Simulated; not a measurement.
# H2O3 (trioxidane) at CCSD/ANO-RCC-VDZP (density fitting with cc-pVTZ-jkfit, cc-pVDZ-rifit for correlation, paw set gaussian, start density atoms)

What is the energy change on altering one bond length of H2O3 (trioxidane) at CCSD/ANO-RCC-VDZP (density fitting with cc-pVTZ-jkfit, cc-pVDZ-rifit for correlation, paw set gaussian, start density atoms)? 

The calculation is run with an electronic-structure code.

5 further runs of the same task are left out: 2 for a known fault of the program, 1 that didn't finish, 2 set aside as unsound or not needed.

## 1. The system as given

H2O3: 5 atoms, total charge 0, spin state singlet. As SMILES, `OOO`. The shape is that of a PBE0-D4/def2-TZVP optimisation. This is one conformer, not always the lowest.

Bond lengths: O1–O2 1.402 Å, O2–O3 1.402 Å, O1–H4 0.969 Å, O3–H5 0.969 Å. Angles: O1–O2–O3 107.8°, O2–O1–H4 102.4°, O2–O3–H5 102.4°.

## 2. Energy and gradient at CCSD/ANO-RCC-VDZP (density fitting with cc-pVTZ-jkfit, cc-pVDZ-rifit for correlation, paw set gaussian, start density atoms)

Input file molecule.yaml:

```yaml
crystal:
  periodic: [false, false, false]
  atoms:
    - {symbol: O, position_ang: [-0.181130, 1.089000, -0.266140]}
    - {symbol: O, position_ang: [0.631550, -0.044720, -0.410060]}
    - {symbol: O, position_ang: [0.061330, -1.080520, 0.343910]}
    - {symbol: H, position_ang: [-0.888310, 0.920970, -0.906370]}
    - {symbol: H, position_ang: [0.376540, -0.884730, 1.238650]}
basis:
  gaussian:
    orbitals: ANO-RCC-VDZP.json
    fitting: {mean_field: cc-pVTZ-jkfit, correlation: cc-pVDZ-rifit.json}
output: {forces: true, orbitals: {seedname: orbitals}}
hamiltonian:
  pseudopotentials: {relativity: none}
accuracy: high
correlation:
  method: ccsd
  frozen_orbitals: {H: 0, O: 1}
```

The basis set ANO-RCC-VDZP is read from a file made from the Basis Set Exchange's data (not shown).

On the command line:

```console
dft run molecule.yaml --threads 1 --pin off --max-ram 2610MiB --events-out events.jsonl --progress --plain --runs-dir runs
```

The log of the run:

```text
Warning: RAYON_NUM_THREADS=1 ignored (pool sized by the plan → 1); use --threads N
Functional definition: HF
  name "HF"
  exchange = exact_x
  correlation = 0
297 factors; integrals over basis functions are off by at most 9.9e-2 eV
196 factors; integrals over basis functions are off by at most 4.6e-1 eV
mean field evaluation 1: about -6137.3896 eV, gradient 2.9e1 eV
mean field evaluation 2: about -6138.5682 eV, gradient 1.8e1 eV
mean field evaluation 4: about -6139.1248 eV, gradient 1.0e0 eV
mean field evaluation 8: about -6139.1303 eV, gradient 1.5e-8 eV
mean field -6139.13031631 eV, -225.6088778723 hartree, gradient 1.5e-8 eV, S^2 0.000000; 0 other end points of the search recorded, 0 dependent functions left out
3 core orbitals not correlated: weight in the atoms' cores, before any rotation towards them, 1.000 or more for the frozen orbitals, at most 0.000 for the correlated occupied ones
reference -6139.13031631 eV, -225.6088778723 hartree; 10, 10 occupied and 39, 39 virtual orbitals, 196 factors
second order -15.87780377 eV of doubles, -0.00000000 eV of singles
cycle   1  -15.69034196 eV  change    1.9e-1 eV  update   9.9e-2
cycle   2  -16.17410846 eV  change   -4.8e-1 eV  update   2.9e-2
cycle   3  -16.28499275 eV  change   -1.1e-1 eV  update   1.7e-2
cycle   4  -16.28434280 eV  change    6.5e-4 eV  update   5.5e-3
cycle   5  -16.28606466 eV  change   -1.7e-3 eV  update   3.3e-3
cycle   6  -16.28648238 eV  change   -4.2e-4 eV  update   1.1e-3
cycle   7  -16.28581658 eV  change    6.7e-4 eV  update   3.4e-4
cycle   8  -16.28574996 eV  change    6.7e-5 eV  update   1.2e-4
cycle   9  -16.28572938 eV  change    2.1e-5 eV  update   4.5e-5
cycle  10  -16.28571859 eV  change    1.1e-5 eV  update   1.8e-5
cycle  11  -16.28574509 eV  change   -2.7e-5 eV  update   7.3e-6
cycle  12  -16.28574496 eV  change    1.4e-7 eV  update   2.8e-6
cycle  13  -16.28574653 eV  change   -1.6e-6 eV  update   1.5e-6
cycle  14  -16.28574568 eV  change    8.5e-7 eV  update   5.1e-7
cycle  15  -16.28574522 eV  change    4.6e-7 eV  update   2.1e-7
cycle  16  -16.28574517 eV  change    5.6e-8 eV  update   7.3e-8
cycle  17  -16.28574520 eV  change   -3.2e-8 eV  update   3.8e-8
cycle  18  -16.28574518 eV  change    1.3e-8 eV  update   2.6e-8
cycle  19  -16.28574506 eV  change    1.3e-7 eV  update   9.5e-8
cycle  20  -16.28574508 eV  change   -2.3e-8 eV  update   2.6e-8
cycle  21  -16.28574507 eV  change    5.3e-9 eV  update   7.9e-9
cycle  22  -16.28574508 eV  change   -3.3e-9 eV  update   3.0e-9
cycle  23  -16.28574508 eV  change  -6.8e-10 eV  update   1.2e-9
the calculation of the forces begins
WARN: the results are in doubt because the basis set is contracted for relativity, which is off
Total energy: -6155.41606138 eV, -226.2073679650 hartree
Atom 0 at    -0.181130     1.089000    -0.266140 Å, force    -0.186327     0.842866     0.556420 eV/Å
Atom 1 at     0.631550    -0.044720    -0.410060 Å, force     1.061442    -0.075291    -0.689134 eV/Å
Atom 2 at     0.061330    -1.080520     0.343910 Å, force    -0.664823    -0.782351    -0.003254 eV/Å
Atom 3 at    -0.888310     0.920970    -0.906370 Å, force    -0.412243    -0.120392    -0.390952 eV/Å
Atom 4 at     0.376540    -0.884730     1.238650 Å, force     0.201951     0.135167     0.526919 eV/Å
Dipole moment:    -0.177956     0.012604     0.115545 e Å
In doubt: the basis set is contracted for relativity, which is off
```

It took 6 s on 1 thread of Arm Neoverse N1, shared host; peak memory 0.12 GiB.

## 3. The distorted shape

Input file molecule.yaml:

```yaml
crystal:
  periodic: [false, false, false]
  atoms:
    - {symbol: O, position_ang: [-0.307218, 1.010681, -0.624048]}
    - {symbol: O, position_ang: [0.505462, -0.123039, -0.767968]}
    - {symbol: O, position_ang: [-0.064758, -1.158839, -0.013998]}
    - {symbol: H, position_ang: [-1.014398, 0.842651, -1.264278]}
    - {symbol: H, position_ang: [0.376540, -0.884730, 1.238650]}
basis:
  gaussian:
    orbitals: ANO-RCC-VDZP.json
    fitting: {mean_field: cc-pVTZ-jkfit, correlation: cc-pVDZ-rifit.json}
output: {forces: true, orbitals: {seedname: orbitals}}
hamiltonian:
  pseudopotentials: {relativity: none}
accuracy: high
correlation:
  method: ccsd
  frozen_orbitals: {H: 0, O: 1}
```

The basis set ANO-RCC-VDZP is read from a file made from the Basis Set Exchange's data (not shown).

On the command line:

```console
dft run molecule.yaml --threads 1 --pin off --max-ram 2610MiB --events-out events.jsonl --progress --plain --runs-dir runs
```

The log of the run:

```text
Warning: RAYON_NUM_THREADS=1 ignored (pool sized by the plan → 1); use --threads N
[... 4 set-up lines as earlier in the session ...]
297 factors; integrals over basis functions are off by at most 1.4e-1 eV
196 factors; integrals over basis functions are off by at most 4.6e-1 eV
mean field evaluation 1: about -6135.1622 eV, gradient 2.8e1 eV
mean field evaluation 2: about -6136.4116 eV, gradient 1.7e1 eV
mean field evaluation 4: about -6136.9842 eV, gradient 1.3e0 eV
mean field evaluation 8: about -6136.9938 eV, gradient 1.6e-8 eV
mean field -6136.99378556 eV, -225.5303618156 hartree, gradient 1.6e-8 eV, S^2 0.000000; 0 other end points of the search recorded, 0 dependent functions left out; unrestricted orbitals would lower it
mean field evaluation 16: about -6136.9928 eV, gradient 3.1e-1 eV
3 core orbitals not correlated: weight in the atoms' cores, before any rotation towards them, 1.000 or more for the frozen orbitals, at most 0.000 for the correlated occupied ones
reference -6136.99378556 eV, -225.5303618156 hartree; 10, 10 occupied and 39, 39 virtual orbitals, 196 factors
second order -16.49697948 eV of doubles, -0.00000000 eV of singles
cycle   1  -16.14321103 eV  change    3.5e-1 eV  update   1.2e-1
cycle   2  -16.72199780 eV  change   -5.8e-1 eV  update   3.8e-2
cycle   3  -16.88637898 eV  change   -1.6e-1 eV  update   2.4e-2
cycle   4  -16.88417296 eV  change    2.2e-3 eV  update   7.9e-3
cycle   5  -16.88727914 eV  change   -3.1e-3 eV  update   4.8e-3
cycle   6  -16.88867196 eV  change   -1.4e-3 eV  update   1.8e-3
cycle   7  -16.88751241 eV  change    1.2e-3 eV  update   7.4e-4
cycle   8  -16.88718671 eV  change    3.3e-4 eV  update   2.8e-4
cycle   9  -16.88726057 eV  change   -7.4e-5 eV  update   1.4e-4
cycle  10  -16.88722411 eV  change    3.6e-5 eV  update   5.5e-5
cycle  11  -16.88725492 eV  change   -3.1e-5 eV  update   2.5e-5
cycle  12  -16.88727452 eV  change   -2.0e-5 eV  update   1.2e-5
cycle  13  -16.88727220 eV  change    2.3e-6 eV  update   6.4e-6
cycle  14  -16.88727769 eV  change   -5.5e-6 eV  update   2.5e-6
cycle  15  -16.88727604 eV  change    1.6e-6 eV  update   1.2e-6
cycle  16  -16.88727603 eV  change    1.1e-8 eV  update   5.4e-7
cycle  17  -16.88727603 eV  change  -7.0e-10 eV  update   2.7e-7
cycle  18  -16.88727618 eV  change   -1.5e-7 eV  update   1.1e-7
cycle  19  -16.88727629 eV  change   -1.1e-7 eV  update   6.4e-8
cycle  20  -16.88727635 eV  change   -5.4e-8 eV  update   4.0e-8
cycle  21  -16.88727604 eV  change    3.0e-7 eV  update   1.2e-7
cycle  22  -16.88727606 eV  change   -1.7e-8 eV  update   3.0e-8
cycle  23  -16.88727604 eV  change    2.6e-8 eV  update   1.1e-8
cycle  24  -16.88727603 eV  change    2.7e-9 eV  update   4.0e-9
cycle  25  -16.88727603 eV  change    1.5e-9 eV  update   1.5e-9
cycle  26  -16.88727603 eV  change   6.5e-10 eV  update  6.3e-10
the calculation of the forces begins
WARN: the results are in doubt because the basis set is contracted for relativity, which is off
Total energy: -6153.88106159 eV, -226.1509577631 hartree
Atom 0 at    -0.307218     1.010681    -0.624048 Å, force    -0.148210     0.879806     0.504613 eV/Å
Atom 1 at     0.505462    -0.123039    -0.767968 Å, force     0.761655    -0.494058    -0.434084 eV/Å
Atom 2 at    -0.064758    -1.158839    -0.013998 Å, force     1.580257     0.836102     5.128063 eV/Å
Atom 3 at    -1.014398     0.842651    -1.264278 Å, force    -0.424515    -0.120066    -0.355691 eV/Å
Atom 4 at     0.376540    -0.884730     1.238650 Å, force    -1.769187    -1.101783    -4.842901 eV/Å
Dipole moment:    -0.164553     0.028281     0.128137 e Å
In doubt: the basis set is contracted for relativity, which is off
```

Run time: 6.6 s. Hardware: 1 thread of Arm Neoverse N1, shared host; peak memory 0.13 GiB.

## 4. Results

At CCSD/ANO-RCC-VDZP (density fitting with cc-pVTZ-jkfit, cc-pVDZ-rifit for correlation, paw set gaussian, start density atoms), 3 core orbitals frozen:

| quantity | value |
| --- | --- |
| first shape: total energy | -226.20737 Eh |
| first shape: dipole moment (correlated density) | 1.02 D |
| first shape: HOMO energy (Hartree–Fock orbitals) | -13.73 eV |
| first shape: LUMO energy (Hartree–Fock orbitals) | 2.55 eV |
| first shape: HOMO–LUMO gap (Hartree–Fock orbitals) | 16.28 eV |
| first shape: correlation energy (3 core orbitals frozen) | -598.5 mEh |
| first shape: T1 diagnostic | 0.017 |
| first shape: largest force on an atom | 1.268 eV/Å |
| distorted shape: total energy | -226.15096 Eh |
| distorted shape: dipole moment (correlated density) | 1.01 D |
| distorted shape: HOMO energy (Hartree–Fock orbitals) | -12.95 eV |
| distorted shape: LUMO energy (Hartree–Fock orbitals) | 1.43 eV |
| distorted shape: HOMO–LUMO gap (Hartree–Fock orbitals) | 14.38 eV |
| distorted shape: correlation energy (3 core orbitals frozen) | -620.6 mEh |
| distorted shape: T1 diagnostic | 0.021 |
| distorted shape: largest force on an atom | 5.431 eV/Å |
| energy change with the O3–H5 bond stretched from 0.969 to 1.356 Å | 1.535 eV |

**Reading.** With the O3–H5 bond stretched from 0.969 to 1.356 Å the energy rises by 1.53 eV (148 kJ/mol). The first shape isn't relaxed at this level, so the change isn't measured from a minimum. The largest force (first shape) is 1.27 eV/Å: the shape isn't a stationary point for this species at this level. Mulliken charges (first shape) run from -0.13 on O3 to +0.13 on H5. The basis (first shape) was made for a relativistic Hamiltonian, but the run is non-relativistic. The T1 diagnostic (distorted shape) of 0.021 is above the customary mark for such species, so a single reference may not serve. The restricted solution (distorted shape) is unstable to spin breaking: an unrestricted one lies lower.
